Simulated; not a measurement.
Geometry optimisation, RKS PBE0-D4/STO-3G.

input.yaml

```yaml
crystal:
  periodic: [false, false, false]
  atoms:
    - { symbol: C, position_ang: [-0.4081, 1.4797, 1.0862] }
    - { symbol: C, position_ang: [0.492, 0.5439, 0.3963] }
    - { symbol: C, position_ang: [-0.2363, -0.6297, -0.3115] }
    - { symbol: C, position_ang: [0.8948, -1.6413, -0.7926] }
    - { symbol: S, position_ang: [-1.2041, -0.0963, -1.7445] }
    - { symbol: H, position_ang: [0.1128, 2.2792, 1.6465] }
    - { symbol: H, position_ang: [-1.0369, 2.074, 0.3517] }
    - { symbol: H, position_ang: [-1.0879, 1.0217, 1.7599] }
    - { symbol: H, position_ang: [1.1705, 0.1666, 1.2121] }
    - { symbol: H, position_ang: [1.1347, 1.0927, -0.2881] }
    - { symbol: H, position_ang: [-0.8883, -1.1256, 0.4312] }
    - { symbol: H, position_ang: [0.3529, -2.5056, -1.2427] }
    - { symbol: H, position_ang: [1.4709, -1.1873, -1.5262] }
    - { symbol: H, position_ang: [1.3856, -2.0224, 0.0686] }
    - { symbol: H, position_ang: [-2.1745, 0.4997, -1.0175] }
basis:
  gaussian: { orbitals: STO-3G }
hamiltonian:
  xc: pbe0
  dispersion: d4
relax:
  f_tol: 0.015
  max_steps: 40
output:
  orbitals: {}
```

Run as:

```bash
$ dft run input.yaml --threads 1 --pin off --max-ram 2048MiB --backend cpu --events-out ev --progress --plain --runs-dir out
```

Q: Where does it end, and by what steps?

A: It converged. Limits of this set-up: minimal basis. After 4 steps the energy has fallen by 0.493 eV; C1 moved furthest, 0.09 Å.

| step | energy less start (eV) | largest force component (eV/Å) | accepted |
| --- | --- | --- | --- |
| 0 | 0.0000 | 5.185 | yes |
| 1 | -0.4452 | 0.794 | yes |
| 2 | -0.4887 | 0.249 | yes |
| 3 | -0.4930 | 0.031 | yes |
| 4 | -0.4933 | 0.013 | yes |

```xyz
15
Properties=species:S:1:pos:R:3
C -0.451 1.557 1.083
C 0.513 0.542 0.434
C -0.208 -0.627 -0.302
C 0.834 -1.656 -0.803
S -1.209 -0.090 -1.733
H 0.112 2.318 1.637
H -1.054 2.067 0.321
H -1.130 1.054 1.784
H 1.157 0.109 1.216
H 1.171 1.064 -0.278
H -0.865 -1.133 0.428
H 0.339 -2.509 -1.284
H 1.514 -1.195 -1.531
H 1.434 -2.031 0.037
H -2.179 0.480 -0.979
```

The run took 36 s on 1 thread of Intel(R) Xeon(R) Platinum 8488C (Sapphire Rapids), on a shared host, peak memory 0.15 GiB.
